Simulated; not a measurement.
The cluster C₅⁺, relaxed as a doublet with UKS PBE-D4/def2-SVP, starting from the GFN1-xTB geometry. Force threshold 0.02 eV/Å.

The gap within one spin of the charge 1 doublet nearly closes, so an electron or hole may be smeared out by delocalisation error. The structure comes from a short search, and lower isomers may exist.

Start:

```xyz
5

C    -0.003   -0.001    0.000
C     0.430   -1.492    2.024
C     0.218   -0.757    1.027
C    -0.218    0.758   -1.027
C    -0.427    1.493   -2.024
```

(1) Estimate the energy that the relaxation releases and the steps that it takes.

(2) Does the start keep its bonding and symmetry?

(3) Predict the relaxed structure.

Results:

(1) 0.07 eV, in 3 steps; 3.3 s on 4 threads of Arm Neoverse V2 on a shared host. No frequencies were taken in this run, so the end may be a saddle point.

(2) By distances, no bond broke or formed. The bond that changes most is C4–C5, from 1.26 to 1.29 Å (atoms count from 1). Point group D∞h at the start, D∞h at the end, both within 0.05 Å.

(3) 
Cartesian coordinates in Å:
```
C -0.001 -0.001 0.000
C 0.435 -1.513 2.052
C 0.219 -0.761 1.032
C -0.219 0.761 -1.032
C -0.434 1.514 -2.052
```
Bond lengths: 4 × C–C 1.29 to 1.30 Å.
